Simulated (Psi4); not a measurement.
# C3H5F (allyl fluoride) at MP2/def2-SVP

What is the vertical ionisation energy of C3H5F (allyl fluoride) at MP2/def2-SVP? 

The results are computed with Psi4 1.11.

2 further runs of the same task are left out: 2 set aside as unsound or not needed.

### Step 1. The structure to begin with

The species is C3H5F (9 atoms), meant as a singlet with charge 0. SMILES: `C=CCF`. The shape is that of a PBE0-D4/def2-TZVP optimisation. This is one conformer, not always the lowest.

Bond lengths: C1–C2 1.324 Å, C2–C3 1.486 Å, C3–F4 1.387 Å, C1–H5 1.084 Å, C1–H6 1.086 Å, C2–H7 1.087 Å, C3–H8 1.096 Å, C3–H9 1.094 Å. Some angles: C1–C2–C3 123.6°, C2–C3–F4 110.3°, C1–C2–H7 120.6°, C3–C2–H7 115.9°, C2–C1–H5 121.7°, C2–C1–H6 121.3°, C2–C3–H8 111.1°, C2–C3–H9 111.2°, F4–C3–H8 106.9°, F4–C3–H9 108.2°.

### Step 2. A single-point energy at MP2/def2-SVP

File input.in:

```
memory 1600 mb

molecule mol {
  0 1
  C     -0.578000     1.122500    -0.608000
  C      0.352500     0.215400    -0.353400
  C      0.200500    -0.852800     0.668500
  F      0.430500    -2.098200     0.102300
  H     -0.422500     1.909200    -1.336700
  H     -1.531700     1.114000    -0.089100
  H      1.299800     0.230700    -0.886500
  H      0.929800    -0.730800     1.477200
  H     -0.806800    -0.852300     1.094700
  units angstrom
  symmetry c1
}

set basis def2-SVP
set reference rhf
set puream true
set e_convergence 1e-09
set d_convergence 1e-08
set scf_type pk
set num_frozen_docc 4
set mp2_type conv

energy("mp2")
```

The run is started by

```console
$ psi4 -n 1 input.in input.out
```

input.out:

```text
[...]
  Running in c1 symmetry.
[...]
  Nuclear repulsion =  114.580608246719862
[...]
  Multiplicity = 1
[...]
  Nalpha       = 16
  Nbeta        = 16
[...]
    Number of basis functions: 81
[...]
   @RHF iter   1:  -215.68054943572832   -6.97006e-01   4.27826e-03 ADIIS/DIIS
[...]
   @RHF iter  12:  -215.75517606244276   -2.81375e-12   4.39090e-09 DIIS
[...]
    Orbital Energies [Eh]
    ---------------------
    Doubly Occupied:
       1A    -26.259840     2A    -11.315739     3A    -11.247006
       4A    -11.244912     5A     -1.555110     6A     -1.072591
       7A     -0.930508     8A     -0.783196     9A     -0.704968
      10A     -0.685754    11A     -0.670842    12A     -0.618756
      13A     -0.572301    14A     -0.523301    15A     -0.501482
      16A     -0.387823
[...]
  @RHF Final Energy:  -215.75517606244276
   => Energetics <=
    Nuclear Repulsion Energy =            114.5806082467198621
    One-Electron Energy =                -522.5233101700548559
    Two-Electron Energy =                 192.1875258608922366
    Total Energy =                       -215.7551760624427573
[...]
 Multipole Moments:
 ------------------------------------------------------------------------------------
     Multipole            Electronic (a.u.)      Nuclear  (a.u.)        Total (a.u.)
 ------------------------------------------------------------------------------------
 L = 1.  Multiply by 2.5417464519 to convert [e a0] to [Debye]
 Dipole X            :          1.2295656           -1.3622171           -0.1326515
 Dipole Y            :         -4.7721099            5.5635044            0.7913945
 Dipole Z            :          0.0664824            0.2285317            0.2950141
 Magnitude           :                                                    0.8549473
[...]
	SCS-MP2 Total Energy (a.u.)        :  -216.33744874688279
	SOS-MP2 Total Energy (a.u.)        :  -216.28989161565767
	SCSN-MP2 Total Energy (a.u.)       :  -216.00627771531143
[...]
	SOS-PI-MP2 Total Energy (a.u.)     :  -216.37901087452681
[...]
	MP2 Total Energy (a.u.)            :  -216.34344375046390
[...]
```

It took 4.8 s on 1 thread of Intel Xeon Platinum 8259CL at 2.50GHz (Skylake/Cascade Lake), shared host; peak memory 0.38 GiB.

### Step 3. The doublet cation, same level

File c3h5f.py:

```python
import psi4

psi4.set_memory(1600000000)
psi4.set_num_threads(1)
psi4.set_output_file('c3h5f.out', False)

m = psi4.geometry("""
1 2
C     -0.578000     1.122500    -0.608000
C      0.352500     0.215400    -0.353400
C      0.200500    -0.852800     0.668500
F      0.430500    -2.098200     0.102300
H     -0.422500     1.909200    -1.336700
H     -1.531700     1.114000    -0.089100
H      1.299800     0.230700    -0.886500
H      0.929800    -0.730800     1.477200
H     -0.806800    -0.852300     1.094700
symmetry c1
no_reorient
no_com
""")

options = {'reference': 'uhf', 'puream': True, 'e_convergence': 1e-09, 'd_convergence': 1e-08, 'scf_type': 'pk', 'num_frozen_docc': 4, 'mp2_type': 'conv', 'maxiter': 200}
psi4.set_options(options)

energy_value, wavefunction = psi4.energy("mp2/def2-SVP", return_wfn=True)
print('E =', round(energy_value, 9))
```

The run is started by

```console
$ python c3h5f.py
```

c3h5f.out:

```text
[...]
  Running in c1 symmetry.
[...]
  Nuclear repulsion =  114.580608246719862
[...]
  Multiplicity = 2
[...]
  Nalpha       = 16
  Nbeta        = 15
[...]
    Number of basis functions: 81
[...]
   @UHF iter   1:  -215.29409620613245   -3.10552e-01   3.95858e-03 ADIIS/DIIS
[...]
   @UHF iter  18:  -215.41731315931645   -6.39488e-12   9.10055e-09 DIIS
[...]
   @S^2 Observed:                7.545055078E-01
[...]
    Orbital Energies [Eh]
    ---------------------
    Alpha Occupied:
       1A    -26.469226     2A    -11.584226     3A    -11.581752
       4A    -11.541761     5A     -1.761361     6A     -1.410878
       7A     -1.198171     8A     -1.062316     9A     -0.965535
      10A     -0.930644    11A     -0.904933    12A     -0.874012
      13A     -0.836282    14A     -0.765969    15A     -0.756224
      16A     -0.721694
    Alpha Virtual:
      17A     -0.166762    18A     -0.016380    19A     -0.005588
      20A      0.028561    21A      0.060677    22A      0.076229
      23A      0.117718    24A      0.181515    25A      0.249465
[...]
  @UHF Final Energy:  -215.41731315931645
   => Energetics <=
    Nuclear Repulsion Energy =            114.5806082467198621
    One-Electron Energy =                -514.1894964398524053
    Two-Electron Energy =                 184.1915750338160933
    Total Energy =                       -215.4173131593164499
  UHF NO Occupations:
  HONO-2 :   14  A 1.9994156
  HONO-1 :   15  A 1.9990348
[...]
 Multipole Moments:
 ------------------------------------------------------------------------------------
     Multipole            Electronic (a.u.)      Nuclear  (a.u.)        Total (a.u.)
 ------------------------------------------------------------------------------------
 L = 1.  Multiply by 2.5417464519 to convert [e a0] to [Debye]
 Dipole X            :         -6.3067742            6.0340845           -0.2726897
 Dipole Y            :         28.7081260          -27.0276189            1.6805071
 Dipole Z            :          0.7643798           -1.0905609           -0.3261812
 Magnitude           :                                                    1.7334526
[...]
	SCS-MP2 Total Energy (a.u.)        :  -215.95011244447406
	SOS-MP2 Total Energy (a.u.)        :  -215.94814327851219
	SCSN-MP2 Total Energy (a.u.)       :  -215.64330905016084
[...]
	SOS-PI-MP2 Total Energy (a.u.)     :  -215.98897636460416
[...]
	MP2 Total Energy (a.u.)            :  -215.95405077639782
[...]
```

Standard output:

```text
E = -215.954050776
```

Wall time 6 s (1 thread of Intel Xeon Platinum 8259CL at 2.50GHz (Skylake/Cascade Lake), shared host); peak memory 0.37 GiB.

### Step 4. Summary of results

Level: MP2/def2-SVP, 4 core orbitals frozen.

| quantity | value |
| --- | --- |
| singlet C3H5F: total energy | -216.34344 Eh |
| singlet C3H5F: HOMO energy (Hartree–Fock orbitals) | -10.55 eV |
| singlet C3H5F: LUMO energy (Hartree–Fock orbitals) | 4.10 eV |
| singlet C3H5F: HOMO–LUMO gap (Hartree–Fock orbitals) | 14.66 eV |
| singlet C3H5F: correlation energy (4 core orbitals frozen) | -588.3 mEh |
| doublet cation: total energy | -215.95405 Eh |
| doublet cation: HOMO energy (Hartree–Fock orbitals) (highest over α and β) | -19.64 eV |
| doublet cation: LUMO energy (Hartree–Fock orbitals) (lowest over α and β) | -7.93 eV |
| doublet cation: correlation energy (4 core orbitals frozen) | -536.7 mEh |
| doublet cation: ⟨S²⟩ of the reference determinant | 0.755 |
| vertical ionisation energy (to the doublet cation) | 10.596 eV |

In words: Removing an electron at fixed nuclei costs 10.60 eV (1022 kJ/mol).
